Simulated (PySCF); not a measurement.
Geometries of 4 isomers of C5H9N, from PBE0-D3(BJ)/def2-SVP geometry optimisation, gas phase (PySCF 2.14.0). One conformer each, no zero-point energy, no frequencies.

Question: Which isomer lies lowest at this level?
A.
```xyz
15
angstrom
C      1.887    0.680    0.955
C      1.089   -0.280    0.483
C     -0.244   -0.094   -0.137
C     -0.767    1.312   -0.266
C     -1.202   -1.226    0.024
N     -0.577   -0.981   -1.257
H      1.600    1.734    0.928
H      2.859    0.441    1.391
H      1.426   -1.324    0.538
H     -0.893    1.781    0.722
H     -0.076    1.932   -0.858
H     -1.737    1.304   -0.780
H     -2.274   -1.006    0.078
H     -0.884   -2.084    0.628
H      0.180   -1.642   -1.430
```
B.
```xyz
15
angstrom
C     -1.637   -1.642   -0.399
C     -0.802   -0.598   -0.437
C     -1.119    0.721    0.199
C      0.548   -0.687   -1.108
C      1.647   -0.762   -0.086
N      2.488    0.173    0.069
H     -1.386   -2.591   -0.881
H     -2.603   -1.581    0.110
H     -1.212    1.506   -0.571
H     -0.306    1.043    0.869
H     -2.057    0.687    0.771
H      0.735    0.199   -1.735
H      0.590   -1.585   -1.745
H      1.636   -1.681    0.533
H      3.139   -0.057    0.826
```
C.
```xyz
15
angstrom
C      3.417    0.640   -0.796
C      2.398    0.067   -0.480
C      1.171   -0.606   -0.067
N      0.008    0.241   -0.201
C     -1.210   -0.370    0.278
C     -2.388    0.573    0.140
H      4.320    1.143   -1.086
H      1.320   -0.996    0.967
H      1.029   -1.502   -0.699
H      0.172    1.126    0.275
H     -1.392   -1.280   -0.321
H     -1.131   -0.720    1.334
H     -2.246    1.477    0.754
H     -2.505    0.893   -0.906
H     -3.321    0.093    0.468
```
D.
```xyz
15
angstrom
C      1.583   -2.444   -0.845
C      0.827   -1.678   -0.290
C     -0.077   -0.758    0.397
N     -0.457    0.385   -0.405
C      0.662    1.215   -0.772
C     -1.520    1.132    0.213
H      2.249   -3.127   -1.339
H      0.396   -0.459    1.364
H     -0.992   -1.311    0.667
H      0.331    1.999   -1.470
H      1.428    0.611   -1.278
H      1.140    1.716    0.102
H     -1.230    1.594    1.186
H     -1.845    1.943   -0.456
H     -2.389    0.481    0.397
```

Answer: B. That is `[H]/N=C/CC(=C)C`, 10.9 kcal/mol below the next.

| SMILES | atoms numbered as above | E (Eh) | relative (kcal/mol) | relative (kJ/mol) | dipole (D) |
| --- | --- | --- | --- | --- | --- |
| [H]/N=C/CC(=C)C | [H]/[N:6]=[CH:5]/[CH2:4][C:2](=[CH2:1])[CH3:3] | -250.18521 | 0.0 | 0.0 | 1.43 |
| C=C[C@]1(C)CN1 | [CH2:1]=[CH:2][C@:3]1([CH3:4])[CH2:5][NH:6]1 | -250.16787 | 10.9 | 45.5 | 1.29 |
| C#CCNCC | [CH:1]#[C:2][CH2:3][NH:4][CH2:5][CH3:6] | -250.13763 | 29.9 | 124.9 | 1.13 |
| C#CCN(C)C | [CH:1]#[C:2][CH2:3][N:4]([CH3:5])[CH3:6] | -250.12970 | 34.8 | 145.7 | 0.83 |

As drawn, the lowest has a C=N bond, an N–H bond and a C=C bond outside aromatic rings, which the highest lacks; the highest has a C≡C bond, which the lowest lacks.

Cost: 4 timed runs behind this (PBE0-D3(BJ)/def2-SVP geometry optimisation; inputs of 15 atoms) took 23 to 50 s of wall time each, on one thread of Arm Neoverse N1 (where recorded). Some hosts were shared, so the times are rough.
